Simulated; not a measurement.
Consider the substitution at a C–S bond: `NCSP` + CH₃NH₂ → `CNCN` + `PS`.

Gas-phase electronic energies from the program, PBE0-D4/def2-TZVP geometries. CBS: MP2 limit from def2 TZ/QZ plus the TZ coupled-cluster correction, frozen cores. This one scheme is used for every species. Functionals use def2-TZVPP. Each species was taken in one conformer, which may not be the lowest.

```json
{"level": "LDA (SPW92)", "ΔE (kJ/mol)": "12.8", "difference from CCSD(T)/CBS": "-2.7"}
{"level": "PBE-D4", "ΔE (kJ/mol)": "20.9", "difference from CCSD(T)/CBS": "5.4"}
{"level": "revPBE-D4", "ΔE (kJ/mol)": "22.0", "difference from CCSD(T)/CBS": "6.5"}
{"level": "B97M-V", "ΔE (kJ/mol)": "15.1", "difference from CCSD(T)/CBS": "-0.4"}
{"level": "ωB97M-V", "ΔE (kJ/mol)": "12.5", "difference from CCSD(T)/CBS": "-3.0"}
{"level": "B2PLYP", "ΔE (kJ/mol)": "14.1", "difference from CCSD(T)/CBS": "-1.4"}
{"level": "PBE", "ΔE (kJ/mol)": "18.9", "difference from CCSD(T)/CBS": "3.4"}
{"level": "BLYP", "ΔE (kJ/mol)": "16.0", "difference from CCSD(T)/CBS": "0.5"}
{"level": "r2SCAN", "ΔE (kJ/mol)": "18.1", "difference from CCSD(T)/CBS": "2.6"}
{"level": "r2SCAN0", "ΔE (kJ/mol)": "15.2", "difference from CCSD(T)/CBS": "-0.3"}
{"level": "RPA@PBE/def2-TZVPP", "ΔE (kJ/mol)": "7.5", "difference from CCSD(T)/CBS": "-8.0"}
{"level": "MP2/def2-SVP", "ΔE (kJ/mol)": "3.9", "difference from CCSD(T)/CBS": "-11.6"}
{"level": "CCSD/def2-SVP", "ΔE (kJ/mol)": "-3.3", "difference from CCSD(T)/CBS": "-18.8"}
{"level": "CCSD(T)/def2-TZVPP", "ΔE (kJ/mol)": "10.9", "difference from CCSD(T)/CBS": "-4.6"}
{"level": "MP2/def2-QZVPP", "ΔE (kJ/mol)": "19.0", "difference from CCSD(T)/CBS": "3.5"}
{"level": "HF/CBS(def2)", "ΔE (kJ/mol)": "3.4", "difference from CCSD(T)/CBS": "-12.1"}
{"level": "CCSD(T)/CBS", "ΔE (kJ/mol)": "15.5", "difference from CCSD(T)/CBS": "0"}
```

Largest T1 diagnostic among the species: 0.012.

In def2-TZVPP, CCSD(T) changes the Hartree–Fock value by +7.6 kJ/mol (the triples alone add +3.1 kJ/mol) and MP2 changes it by +12.9 kJ/mol. At CCSD(T), def2-SVP lies −16.8 kJ/mol from the extrapolated value and def2-TZVPP −4.6 kJ/mol. The D4 term adds +3.6 kJ/mol with B3LYP and +1.9 kJ/mol with PBE0; it sums over pairs of atoms, weighted by their polarisabilities, and B3LYP, whose exchange is more repulsive, gets the larger term.

B3LYP here is the variant with VWN-RPA as its local correlation; programs differ in this.

CCSD(T)/CBS has its own doubt, a few kJ/mol and more with outer-core shells, so smaller differences from it don't rank the levels.

Wall times of runs on species here (5 to 12 atoms): revPBE-D4/def2-TZVPP single point (4 runs), 0.8 to 3.1 s each; PBE-D4/def2-TZVPP single point (4 runs), 0.95 to 3.9 s each; B97M-V/def2-TZVPP single point (4 runs), 3.6 to 15 s each; PBE0-D4/def2-TZVP relaxation (4 runs), 4.4 to 50 s each; CCSD(T)/def2-QZVPP single point, 47 s; PBE0-D4/def2-TZVP vibrational analysis (4 runs), 20 s to 3.3 min each. They ran on 2 threads of Arm Neoverse V1 (where recorded). Some hosts were shared with other jobs. The program was a development build.
